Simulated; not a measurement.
Input file:

```yaml
crystal:
  periodic: [false, false, false]
  atoms:
    - { symbol: Al, position_ang: [0.0, 0.0, 0.0] }
    - { symbol: C, position_ang: [1.4047, 0.0, 1.654] }
    - { symbol: H, position_ang: [0.4051, -0.3092, 2.0245] }
    - { symbol: H, position_ang: [2.1723, -0.7111, 2.0245] }
    - { symbol: H, position_ang: [1.6368, 1.0203, 2.0245] }
    - { symbol: H, position_ang: [1.7519, 0.0, 0.1685] }
    - { symbol: Cl, position_ang: [-1.9312, 0.0, -1.115] }
basis:
  gaussian: { orbitals: def2-mTZVP }
hamiltonian:
  xc: hf
relax:
  f_tol: 0.15
  max_steps: 25
  restrain:
    - { distance: [1, 5], at: 1.11, k: 30.0 }
    - { distance: [0, 1], at: 3.17, k: 30.0 }
    - { distance: [0, 5], at: 2.76, k: 30.0 }
```

Run as:

```bash
$ dft run input.yaml --threads 1 --pin off --max-ram 2048MiB --backend cpu --events-out ev --progress --plain --runs-dir out
```

Hardware: 1 thread of Arm Neoverse V2, with other jobs on the host.

Task: Roughly how long does this run take, and how much memory?

Result: 16 s, with a peak of 0.12 GiB, for 16 ionic steps.
